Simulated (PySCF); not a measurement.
An unknown shows these calculated signals:

$^{1}$H NMR (600 MHz, computed): δ 6.93 (m, 2H), 6.48 (t, 1H), 6.16 (d, 2H), 2.80 (s, 6H).

$^{13}$C{$^{1}$H} NMR (computed): δ 153.2 (C), 134.1 (CH), 120.9 (CH), 115.2 (CH), 42.1 (CH3).

[PySCF 2.14.0 with density-fitted response routines: PBE0-D3(BJ)/def2-SVP geometry; shieldings: GIAO WP04/pcSseg-1; no relativistic terms; a single conformation; fast rotation and ring inversion assumed for equivalent nuclei; gas phase]

Referencing at the same level of theory: TMS for $^{1}$H (σref 31.56), $^{13}$C (σref 172.44).

Which of these does the molecule contain: a benzene ring, a ketone, an OH group, a CH3CH2 unit, an N-methyl group?

Results:


- A benzene ring: yes.
- A ketone: no.
- An OH group: no.
- A CH3CH2 unit: no.
- An N-methyl group: yes (δC 42.1; δH 2.80 (s)).

The data belong to `InChI=1S/C8H11N/c1-9(2)8-6-4-3-5-7-8/h3-7H,1-2H3`; they needn't prove each group on their own.

Carbon signals by region: 4 in the sp2 and nitrile region (100–160 ppm), 1 below 50 ppm.

Shifts are as computed. Against solution values, carbons near 30 ppm lie about +3 ppm off and those near 130 ppm about +5 ppm. Of 1211 compounds with measured shifts, 218 miss one by over three times the rms of a fit or turn the order of signals round; such compounds aren't used in these exercises. No couplings were computed; multiplicities are counted from neighbouring protons, with m where these are inequivalent, close in shift, in a saturated or five-membered ring or joined by F or P, and br s for small geminal =CH2 splittings.

The WP04/pcSseg-1 NMR shielding run behind this (20 atoms in its input) took 31 s (wall time) on one thread (processor not recorded).
